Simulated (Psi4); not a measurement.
# [NO2]− (nitrite): TPSSh/def2-TZVPPD

Aim: the energy change on altering one bond length of [NO2]− (nitrite) at TPSSh/def2-TZVPPD, from 2 runs. 

The calculation is run with Psi4 1.11.

## (1) The molecule

[NO2]− has 3 atoms, charge -1, and is taken as a singlet. SMILES: `O=N[O-]`. The shape is that of a PBE0-D4/def2-TZVPD optimisation.

Bond lengths: O1–N2 1.245 Å, N2–O3 1.245 Å. Angles: O1–N2–O3 116.8°.

## (2) The energy at TPSSh/def2-TZVPPD

Contents of run.py:

```python
import psi4

psi4.set_memory(2200000000)
psi4.set_num_threads(1)
psi4.core.set_output_file('run.log', False)

geom = psi4.geometry("""
-1 1
O
N 1 1.24546
O 2 1.245469 1 116.77261
symmetry c1
""")

options = {'puream': True, 'e_convergence': 1e-09, 'd_convergence': 1e-08, 'scf_type': 'pk', 'dft_radial_points': 99, 'dft_spherical_points': 590}
psi4.set_options(options)

e, wfn = psi4.energy('tpssh/def2-TZVPPD', molecule=geom, return_wfn=True)
psi4.oeprop(wfn, 'DIPOLE', 'MAYER_INDICES', 'MULLIKEN_CHARGES')
print(f'total energy {e:.8f} hartree = {e * 27.211386:.5f} eV')
```

On the command line:

```console
python run.py
```

run.log:

```text
=> Loading Basis Set <=

    Name: DEF2-TZVPPD
    Role: ORBITAL
    Keyword: BASIS

         ---------------------------------------------------------
                                   SCF
                              RKS Reference
                        1 Threads,   2098 MiB Core
         ---------------------------------------------------------

  ==> Geometry <==

    Molecular point group: c1
    Full point group: Cs

    Geometry (in Angstrom), charge = -1, multiplicity = 1:

       Center              X                  Y                   Z               Mass
    ------------   -----------------  -----------------  -----------------  -----------------
         O           -0.386704135537     1.007433725603     0.000000000000    15.994914619570
         N           -0.386704135537    -0.238026274397     0.000000000000    14.003074004430
         O            0.725252152613    -0.799048772344     0.000000000000    15.994914619570

  Running in c1 symmetry.

  Rotational constants: A =      4.06081  B =      0.46843  C =      0.41999 [cm^-1]
  Rotational constants: A = 121740.03480  B =  14043.31273  C =  12590.89138 [MHz]
  Nuclear repulsion =   63.552469441985089

  Charge       = -1
  Multiplicity = 1
  Electrons    = 24
  Nalpha       = 12
  Nbeta        = 12

  ==> Algorithm <==

  SCF Algorithm Type is PK.
  DIIS enabled.
  MOM disabled.
  Fractional occupation disabled.
  Guess Type is SAD.
  Energy threshold   = 1.00e-09
  Density threshold  = 1.00e-08
  Integral threshold = 1.00e-12

  ==> Primary Basis <==

  Basis Set: DEF2-TZVPPD
    Blend: DEF2-TZVPPD
    Number of shells: 41
    Number of basis functions: 117
    Number of Cartesian functions: 135
    Spherical Harmonics?: true
    Max angular momentum: 3

  ==> DFT Potential <==

   => LibXC <=

    Version 7.1.2

   => Composite Functional: TPSSH <=

    TPSSh Hyb-GGA Exchange-Correlation Functional

    Deriv               =              1
    GGA                 =           TRUE
    Meta                =           TRUE

    Exchange Hybrid     =           TRUE
    MP2 Hybrid          =          FALSE

   => Exchange Functionals <=

    0.9000   Tao, Perdew, Staroverov & Scuseria

   => Exact (HF) Exchange <=

    0.1000               HF

   => Correlation Functionals <=

    1.0000   Tao, Perdew, Staroverov & Scuseria

   => LibXC Density Thresholds  <==

    XC_HYB_MGGA_XC_TPSSH:  1.00E-15

   => Molecular Quadrature <=

    Radial Scheme          =       TREUTLER
    Pruning Scheme         =           NONE
    Nuclear Scheme         =       TREUTLER

    Blocking Scheme        =         OCTREE
    BS radius alpha        =              1
    Pruning alpha          =              1
    Radial Points          =             99
    Spherical Points       =            590
    Total Points           =         172397
    Total Blocks           =           1325
    Max Points             =            256
    Max Functions          =            115
    Weights Tolerance      =       1.00E-15

  ==> Integral Setup <==

  Using in-core PK algorithm.
   Calculation information:
      Number of atoms:                   3
      Number of AO shells:              41
      Number of primitives:             68
      Number of atomic orbitals:       135
      Number of basis functions:       117

      Integral cutoff                 1.00e-12
      Number of threads:                 1

  Performing in-core PK
  Using 47658312 doubles for integral storage.
  We computed 363051 shell quartets total.
  Whereas there are 371091 unique shell quartets.

  ==> DiskJK: Disk-Based J/K Matrices <==

    J tasked:                  Yes
    K tasked:                  Yes
    wK tasked:                  No
    Memory [MiB]:             1429
    Schwarz Cutoff:          1E-12

  Cached 10.0% of DFT collocation blocks in 0.137 [GiB].

  Minimum eigenvalue in the overlap matrix is 2.4450924240E-04.
  Reciprocal condition number of the overlap matrix is 3.3410461066E-05.
    Using symmetric orthogonalization.

  ==> Pre-Iterations <==

  SCF Guess: Superposition of Atomic Densities via on-the-fly atomic UHF (no occupation information).

   -------------------------
    Irrep   Nso     Nmo
   -------------------------
     A        117     117
   -------------------------
    Total     117     117
   -------------------------

  ==> Iterations <==

                        Total Energy        Delta E     RMS |[F,P]|

   @RKS iter SAD:  -204.76496382951831   -2.04765e+02   0.00000e+00
   @RKS iter   1:  -205.03345142645452   -2.68488e-01   6.28520e-03 DIIS/ADIIS
   @RKS iter   2:  -203.85813900227885    1.17531e+00   1.45094e-02 DIIS/ADIIS
   @RKS iter   3:  -205.24221508936552   -1.38408e+00   6.20502e-04 DIIS/ADIIS
   @RKS iter   4:  -205.24433042998496   -2.11534e-03   2.55811e-04 DIIS/ADIIS
   @RKS iter   5:  -205.24448138946366   -1.50959e-04   1.70853e-04 DIIS/ADIIS
   @RKS iter   6:  -205.24464472127787   -1.63332e-04   4.41759e-05 DIIS
   @RKS iter   7:  -205.24465350187018   -8.78059e-06   4.57778e-06 DIIS
   @RKS iter   8:  -205.24465331196674    1.89903e-07   7.59297e-06 DIIS
   @RKS iter   9:  -205.24465361182996   -2.99863e-07   7.45172e-07 DIIS
   @RKS iter  10:  -205.24465361464979   -2.81983e-09   2.44228e-08 DIIS
   @RKS iter  11:  -205.24465361465323   -3.43903e-12   6.70157e-09 DIIS
  Energy and wave function converged.

  ==> Post-Iterations <==

   Electrons on quadrature grid:
      Ntotal   =   23.9999999103 ; deviation = -8.972e-08

    Orbital Energies [Eh]
    ---------------------

    Doubly Occupied:

       1A    -18.819170     2A    -18.819164     3A    -14.140803
       4A     -0.899066     5A     -0.729498     6A     -0.345656
       7A     -0.219115     8A     -0.210998     9A     -0.202212
      10A     -0.042433    11A     -0.014278    12A      0.028970

    Virtual:

      13A      0.183756    14A      0.193226    15A      0.197550
      16A      0.226688    17A      0.232784    18A      0.258976
      19A      0.260262    20A      0.273452    21A      0.355013
      22A      0.375802    23A      0.486929    24A      0.497584
      25A      0.526285    26A      0.556632    27A      0.580447
      28A      0.593791    29A      0.603747    30A      0.609962
      31A      0.610269    32A      0.636453    33A      0.655161
      34A      0.656830    35A      0.659498    36A      0.674057
      37A      0.721661    38A      0.748898    39A      0.750626
      40A      0.778406    41A      0.784082    42A      0.865660
      43A      0.909751    44A      1.065111    45A      1.074700
      46A      1.099199    47A      1.127447    48A      1.153533
      49A      1.194001    50A      1.342690    51A      1.439799
      52A      1.455012    53A      1.494933    54A      1.525906
      55A      1.684921    56A      1.771501    57A      1.956316
      58A      1.960376    59A      2.065081    60A      2.078423
      61A      2.133841    62A      2.195676    63A      2.336693
      64A      2.399798    65A      2.465865    66A      2.480713
      67A      2.533343    68A      2.664454    69A      2.844296
      70A      3.097193    71A      3.189914    72A      3.196985
      73A      3.202123    74A      3.433295    75A      3.505036
      76A      3.529316    77A      3.921969    78A      4.041299
      79A      4.082011    80A      4.142502    81A      4.293630
      82A      4.395035    83A      4.472399    84A      4.866652
      85A      4.900788    86A      4.915480    87A      4.972840
      88A      5.029196    89A      5.397057    90A      5.423869
      91A      5.432546    92A      5.436124    93A      5.442448
      94A      5.488100    95A      5.520286    96A      5.701519
      97A      5.850506    98A      5.919198    99A      6.257013
     100A      6.511858   101A      6.581257   102A      6.658439
     103A      6.669076   104A      6.688392   105A      6.699422
     106A      6.873151   107A      7.127814   108A      7.141500
     109A      7.180476   110A      7.316725   111A      7.392411
     112A      7.471516   113A      7.750709   114A      7.967495
     115A     32.384592   116A     44.432053   117A     44.459872

    Final Occupation by Irrep:
              A
    DOCC [    12 ]
    NA   [    12 ]
    NB   [    12 ]

  @RKS Final Energy:  -205.24465361465323

   => Energetics <=

    Nuclear Repulsion Energy =             63.5524694419850888
    One-Electron Energy =                -413.7728606310344048
    Two-Electron Energy =                 166.8874949789965569
    DFT Exchange-Correlation Energy =     -21.9117574046004613
    Empirical Dispersion Energy =           0.0000000000000000
    VV10 Nonlocal Energy =                  0.0000000000000000
    Total Energy =                       -205.2446536146532310

Computation Completed

Properties will be evaluated at   0.000000,   0.000000,   0.000000 [a0]

Properties computed using the SCF density matrix

 Multipole Moments:

 ------------------------------------------------------------------------------------
     Multipole            Electronic (a.u.)      Nuclear  (a.u.)        Total (a.u.)
 ------------------------------------------------------------------------------------

 L = 1.  Multiply by 2.5417464519 to convert [e a0] to [Debye]
 Dipole X            :         -0.1361498            0.0027499           -0.1333999
 Dipole Y            :         -0.0837744            0.0016926           -0.0820817
 Dipole Z            :         -0.0000000            0.0000000           -0.0000000
 Magnitude           :                                                    0.1566299

 ------------------------------------------------------------------------------------

	total time  =         36 seconds =       0.60 minutes

Properties will be evaluated at   0.000000,   0.000000,   0.000000 [a0]
OEProp: No title given, name of density matrix used for the following properties is 'SCF density'

 Multipole Moments:

 ------------------------------------------------------------------------------------
     Multipole            Electronic (a.u.)      Nuclear  (a.u.)        Total (a.u.)
 ------------------------------------------------------------------------------------

 L = 1.  Multiply by 2.5417464519 to convert [e a0] to [Debye]
 Dipole X            :         -0.1361498            0.0027499           -0.1333999
 Dipole Y            :         -0.0837744            0.0016926           -0.0820817
 Dipole Z            :         -0.0000000            0.0000000           -0.0000000
 Magnitude           :                                                    0.1566299

 ------------------------------------------------------------------------------------
  Mulliken Charges: (a.u.)
   Center  Symbol    Alpha    Beta     Spin     Total
       1     O     4.27023  4.27023  0.00000 -0.54047
       2     N     3.45953  3.45953  0.00000  0.08094
       3     O     4.27024  4.27024  0.00000 -0.54047

   Total alpha = 12.00000, Total beta = 12.00000, Total charge = -1.00000

  Mayer Bond Indices:

  Irrep: 1 Size: 3 x 3

                 1                   2                   3

    1     0.00000000000000     1.32534482582479     0.06799946231001
    2     1.32534482582479     0.00000000000000     1.32533132737794
    3     0.06799946231001     1.32533132737794     0.00000000000000

  Atomic Valences:

 #  #
 Irrep: 1
      1:    1.393344288134803
      2:    2.650676153202733
      3:    1.393330789687947
```

Standard output:

```text
total energy -205.24465361 hartree = -5584.99149 eV
```

Wall time 38 s (1 thread of Intel Xeon Platinum 8259CL at 2.50GHz (Skylake/Cascade Lake), shared host); peak memory 0.71 GiB.

[end of part 1 of 2]
